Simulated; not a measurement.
1T (CdI2-type) ZrS₂ was calculated with PBEsol (PAW).

Numerical settings: plane-wave cutoff 520 eV, 12×12×6 k mesh (along the axes of the cell as run), scalar-relativistic PAW data made under PBE.

Cell (relaxed at this level):

```cif
data_S2Zr
_chemical_formula_sum 'Zr1 S2'
_space_group_name_H-M_alt 'P-3m1'
_space_group_IT_number 164
_space_group_name_Hall '-P 3 2"'
_cell_length_a 3.62729
_cell_length_b 3.62729
_cell_length_c 5.88623
_cell_angle_alpha 90.000
_cell_angle_beta 90.000
_cell_angle_gamma 120.000
loop_
_atom_site_label
_atom_site_type_symbol
_atom_site_symmetry_multiplicity
_atom_site_Wyckoff_symbol
_atom_site_fract_x
_atom_site_fract_y
_atom_site_fract_z
_atom_site_occupancy
Zr1 Zr 1 a 0.00000 0.00000 0.00000 1
S1 S 2 d 0.33333 0.66667 0.24687 1
```

**Question.** Estimate the Voigt–Reuss–Hill shear modulus (Hill average), Voigt–Reuss–Hill bulk modulus, elastic constant C11, elastic constant C12, elastic constant C13, elastic constant C33, elastic constant C44 and elastic constant C66 that the calculation returns.

**Answer.** 
* **Voigt–Reuss–Hill shear modulus (Hill average)**: 21.1 GPa
* **Voigt–Reuss–Hill bulk modulus**: 27.6 GPa
* **elastic constant C11**: 132 GPa
* **elastic constant C12**: 25.0 GPa
* **elastic constant C13**: 2.28 GPa
* **elastic constant C33**: 20.7 GPa
* **elastic constant C44**: 6.45 GPa
* **elastic constant C66**: 53.4 GPa

Note: the cell comes from a level without a dispersion term, which matters for the spacing of layers, chains or molecules; the cell has widely spaced layers and the level no dispersion term, so their spacing and the moduli can rest on weak binding.

Elastic constants are with the ions relaxed.

Static lattice: no zero-point or thermal effects.

The result took roughly 9 core-minutes.
